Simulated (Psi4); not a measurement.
# One shape, several levels: triplet BSiH5

We compute a comparison of 4 runs (U-wB97M-V/def2-TZVP, U-wB97X/def2-TZVP, UB2PLYP/def2-TZVP, UTPSSh/def2-TZVP) of triplet BSiH5. 

The calculation is run with Psi4 1.11.

## (1) The structure to begin with

The species is BSiH5 (7 atoms), meant as a triplet with charge 0. SMILES of the parent species: `B[SiH3]`. The shape is that of a PBE0-D4/def2-TZVP optimisation. That shape belongs to the parent species and isn't relaxed for this state.

Bond lengths: B1–Si2 2.010 Å, B1–H3 1.196 Å, B1–H4 1.195 Å, Si2–H5 1.492 Å, Si2–H6 1.492 Å, Si2–H7 1.487 Å. Angles: B1–Si2–H5 108.8°, B1–Si2–H6 108.8°, B1–Si2–H7 115.1°, Si2–B1–H3 118.9°, Si2–B1–H4 123.6°, H5–Si2–H6 107.3°, H5–Si2–H7 108.3°, H6–Si2–H7 108.3°, H3–B1–H4 117.5°.

## (2) The energy at U-wB97M-V/def2-TZVP (run 1)

Contents of bh5si.dat:

```
memory 2200 MB

molecule {
  0 3
  B     -0.043200    -1.189000     0.204300
  Si     0.089100     0.785300    -0.148500
  H     -1.126000    -1.690600     0.290100
  H      0.906400    -1.902500     0.335400
  H     -0.616000     1.093400    -1.427200
  H     -0.623600     1.516700     0.939600
  H      1.474500     1.318800    -0.239500
  symmetry c1
}

set reference uks
set puream true
set e_convergence 1e-09
set d_convergence 1e-08
set scf_type pk
set dft_radial_points 99
set dft_spherical_points 590
set maxiter 100

E, wfn = energy('wb97m-v/def2-TZVP', return_wfn=True)
print_variables()
```

The run is started by

```bash
$ psi4 -n 1 bh5si.dat bh5si.out
```

bh5si.out:

```text
[...]
  Running in c1 symmetry.
[...]
  Nuclear repulsion =   47.564448936710967
[...]
  Multiplicity = 3
[...]
  Nalpha       = 13
  Nbeta        = 11
[...]
    Number of basis functions: 98
[...]
   @UKS iter   1:  -317.05911477833320   -5.61311e-01   3.19784e-03 ADIIS/DIIS
[...]
   @UKS iter  15:  -317.11837909400100   -9.43601e-12   5.73484e-09 DIIS
[...]
   @S^2 Observed:                2.002738634E+00
[...]
    Orbital Energies [Eh]
    ---------------------
    Alpha Occupied:
       1A    -66.456150     2A     -6.899974     3A     -5.489187
       4A     -3.807910     5A     -3.801069     6A     -3.800715
       7A     -0.713335     8A     -0.605188     9A     -0.489443
      10A     -0.477887    11A     -0.443447    12A     -0.432704
      13A     -0.260268
    Alpha Virtual:
      14A      0.083240    15A      0.087409    16A      0.092318
      17A      0.104377    18A      0.140253    19A      0.155828
      20A      0.183282    21A      0.192922    22A      0.205449
      23A      0.230371    24A      0.240203    25A      0.243371
[...]
  @UKS Final Energy:  -317.11837909400100
   => Energetics <=
    Nuclear Repulsion Energy =             47.5644489367109671
    One-Electron Energy =                -530.5865694362196336
    Two-Electron Energy =                 185.5219069360234130
    DFT Exchange-Correlation Energy =     -19.7168833191066177
    Empirical Dispersion Energy =           0.0000000000000000
    VV10 Nonlocal Energy =                  0.0987177885908775
    Total Energy =                       -317.1183790940009999
[...]
 Multipole Moments:
 ------------------------------------------------------------------------------------
     Multipole            Electronic (a.u.)      Nuclear  (a.u.)        Total (a.u.)
 ------------------------------------------------------------------------------------
 L = 1.  Multiply by 2.5417464519 to convert [e a0] to [Debye]
 Dipole X            :          0.1756873           -0.1158999            0.0597875
 Dipole Y            :         -0.0273924            0.6794414            0.6520490
 Dipole Z            :          0.0056443           -0.1220477           -0.1164034
 Magnitude           :                                                    0.6650505
[...]
```

Run time: 4.7 min. Hardware: 1 thread of Intel Xeon Platinum 8259CL at 2.50GHz (Skylake/Cascade Lake), shared host; peak memory 1.3 GiB.

## (3) The energy at U-wB97X/def2-TZVP (run 2)

Contents of job.py:

```python
import psi4

psi4.set_memory('2200 MB')
psi4.set_num_threads(1)
psi4.core.set_output_file('output.dat', False)

m = psi4.geometry("""
0 3
B     -0.08163617    -2.24688436     0.38607105
Si     0.16837460     1.48400193    -0.28062433
H     -2.12783162    -3.19477099     0.54820955
H      1.71284776    -3.59520395     0.63381414
H     -1.16407129     2.06622654    -2.69701713
H     -1.17843321     2.86614761     1.77558667
H      2.78640117     2.49217081    -0.45258941
units bohr
symmetry c1
no_reorient
no_com
""")

options = {'reference': 'uks', 'puream': True, 'e_convergence': 1e-09, 'd_convergence': 1e-08, 'scf_type': 'pk', 'dft_radial_points': 99, 'dft_spherical_points': 590, 'maxiter': 100}
psi4.set_options(options)

result, w = psi4.energy("wb97x/def2-TZVP", molecule=m, return_wfn=True)
psi4.oeprop(w, "MAYER_INDICES", "MULLIKEN_CHARGES", "LOWDIN_CHARGES", title="WB97X")
print('E =', round(result, 9))
```

The run is started by

```bash
$ python job.py
```

output.dat (excerpt; [...] marks lines left out):

```text
[...]
  Running in c1 symmetry.
[...]
  Nuclear repulsion =   47.564448940982651
[...]
  Multiplicity = 3
[...]
  Nalpha       = 13
  Nbeta        = 11
[...]
    Number of basis functions: 98
[...]
   @UKS iter   1:  -317.11176741857088   -6.07088e-01   3.14808e-03 ADIIS/DIIS
[...]
   @UKS iter  15:  -317.17018716798367   -1.35856e-11   4.79956e-09 DIIS
[...]
   @S^2 Observed:                2.005857289E+00
[...]
  @UKS Final Energy:  -317.17018716798367
   => Energetics <=
    Nuclear Repulsion Energy =             47.5644489409826505
    One-Electron Energy =                -530.6855427973192718
    Two-Electron Energy =                 185.4536489816118205
    DFT Exchange-Correlation Energy =     -19.5027422932588479
    Empirical Dispersion Energy =           0.0000000000000000
    VV10 Nonlocal Energy =                  0.0000000000000000
    Total Energy =                       -317.1701871679836700
[...]
 Multipole Moments:
 ------------------------------------------------------------------------------------
     Multipole            Electronic (a.u.)      Nuclear  (a.u.)        Total (a.u.)
 ------------------------------------------------------------------------------------
 L = 1.  Multiply by 2.5417464519 to convert [e a0] to [Debye]
 Dipole X            :         -1.9112887            1.9779764            0.0666876
 Dipole Y            :         -9.4988135           10.1761752            0.6773618
 Dipole Z            :          2.0694658           -2.1903815           -0.1209157
 Magnitude           :                                                    0.6912936
[...]
  Mulliken Charges: (a.u.)
   Center  Symbol    Alpha    Beta     Spin     Total
       1     B     3.31933  2.01052  1.30880 -0.32985
       2    SI     7.12225  6.65277  0.46949  0.22498
       3     H     0.49210  0.45649  0.03561  0.05140
       4     H     0.48920  0.45689  0.03231  0.05391
       5     H     0.53306  0.46818  0.06488 -0.00123
       6     H     0.53307  0.46816  0.06491 -0.00123
       7     H     0.51099  0.48699  0.02401  0.00202
   Total alpha = 13.00000, Total beta = 11.00000, Total charge =  0.00000
  Lowdin Charges: (a.u.)
[...]
```

The script printed:

```text
E = -317.170187168
```

Run time: 53 s. Hardware: 1 thread of Intel Xeon Platinum 8259CL at 2.50GHz (Skylake/Cascade Lake), shared host; peak memory 0.99 GiB.

Run 3 isn't shown in full; the table further down has it.

## (4) Energy and gradient at UTPSSh/def2-TZVP (run 4)

Contents of bh5si.xyz:

```xyz
7
BH5Si
B     -0.043200    -1.189000     0.204300
Si     0.089100     0.785300    -0.148500
H     -1.126000    -1.690600     0.290100
H      0.906400    -1.902500     0.335400
H     -0.616000     1.093400    -1.427200
H     -0.623600     1.516700     0.939600
H      1.474500     1.318800    -0.239500
```

Contents of job.py:

```python
import psi4

psi4.set_memory(2200000000)
psi4.set_num_threads(1)
psi4.core.set_output_file('run.log', False)

with open('bh5si.xyz') as f:
    atoms = ''.join(f.readlines()[2:])
mol = psi4.geometry('0 3\n' + atoms + 'symmetry c1')

psi4.set_options({
    'basis': 'def2-TZVP',
    'reference': 'uks',
    'puream': True,
    'e_convergence': 1e-09,
    'd_convergence': 1e-08,
    'scf_type': 'pk',
    'dft_radial_points': 99,
    'dft_spherical_points': 590,
    'maxiter': 100,
})

result = psi4.gradient('tpssh', molecule=mol)
print('gradient / Eh bohr^-1')
print(result.np.round(6))
```

The run is started by

```bash
$ python job.py
```

run.log (excerpt; [...] marks lines left out):

```text
[...]
  Running in c1 symmetry.
[...]
  Nuclear repulsion =   47.564448936710967
[...]
  Multiplicity = 3
[...]
  Nalpha       = 13
  Nbeta        = 11
[...]
    Number of basis functions: 98
[...]
   @UKS iter   1:  -317.03267987005410   -3.12159e-01   5.15138e-03 ADIIS/DIIS
[...]
   @UKS iter  14:  -317.22366058053223   -4.83169e-12   5.45241e-09 DIIS
[...]
   @S^2 Observed:                2.006104771E+00
[...]
  @UKS Final Energy:  -317.22366058053223
   => Energetics <=
    Nuclear Repulsion Energy =             47.5644489367109671
    One-Electron Energy =                -530.7405530362984791
    Two-Electron Energy =                 190.1701584646060610
    DFT Exchange-Correlation Energy =     -24.2177149455508456
    Empirical Dispersion Energy =           0.0000000000000000
    VV10 Nonlocal Energy =                  0.0000000000000000
    Total Energy =                       -317.2236605805322824
[...]
 Multipole Moments:
 ------------------------------------------------------------------------------------
     Multipole            Electronic (a.u.)      Nuclear  (a.u.)        Total (a.u.)
 ------------------------------------------------------------------------------------
 L = 1.  Multiply by 2.5417464519 to convert [e a0] to [Debye]
 Dipole X            :          0.1712123           -0.1158999            0.0553125
 Dipole Y            :         -0.0422237            0.6794414            0.6372177
 Dipole Z            :          0.0082809           -0.1220477           -0.1137668
 Magnitude           :                                                    0.6496528
[...]
  -Total Gradient:
     Atom            X                  Y                   Z
    ------   -----------------  -----------------  -----------------
       1        0.001083698462     0.048626228868    -0.008694240869
       2        0.002923889016    -0.025893886227     0.004672802804
       3        0.012079072305    -0.020995809269     0.003800579996
       4       -0.016200421344    -0.017852622925     0.003136122190
       5        0.000266638821     0.003661936515    -0.000617458786
       6        0.000281860893     0.003626921533    -0.000714682559
       7       -0.000435121386     0.008829309972    -0.001583500175
[...]
```

The script printed:

```text
gradient / Eh bohr^-1
[[ 0.001084  0.048626 -0.008694]
 [ 0.002924 -0.025894  0.004673]
 [ 0.012079 -0.020996  0.003801]
 [-0.0162   -0.017853  0.003136]
 [ 0.000267  0.003662 -0.000617]
 [ 0.000282  0.003627 -0.000715]
 [-0.000435  0.008829 -0.001584]]
```

It took 2.2 min on 1 thread of Intel Xeon Platinum 8259CL at 2.50GHz (Skylake/Cascade Lake), shared host; peak memory 1.2 GiB.

## (5) The series

```tsv
run	level	properties	frozen core orbitals	energy (Eh)	dipole moment (D)	HOMO energy (eV)	LUMO energy (eV)	wall time
1	U-wB97M-V/def2-TZVP	–	0	-317.118379	1.69	-7.08	-4.13	4.7 min
2	U-wB97X/def2-TZVP	(mayer, mulliken, lowdin)	0	-317.170187	1.76	-7.38	-3.65	53 s
3	UB2PLYP/def2-TZVP (density fitting for correlation)	–	6	-317.018306	–	-6.06	-4.45	42 s
4	UTPSSh/def2-TZVP	–	0	-317.223661	1.65	-4.66	–	2.2 min
```

## (6) Summary of results

| quantity | value |
| --- | --- |
| run 4: total energy | -317.22366 Eh |
| run 4: dipole moment | 1.65 D |
| run 4: HOMO energy (highest over α and β) | -4.66 eV |
| run 4: ⟨S²⟩ | 2.006 |
| run 4: largest force on an atom | 2.541 eV/Å |

In words: Over runs 1, 2, 4 the dipole moment (its size) runs from 1.65 D (UTPSSh/def2-TZVP) to 1.76 D (U-wB97X/def2-TZVP). Totals of different functionals can't be ranked against each other. All runs together took 8.5 min, the longest 4.7 min.
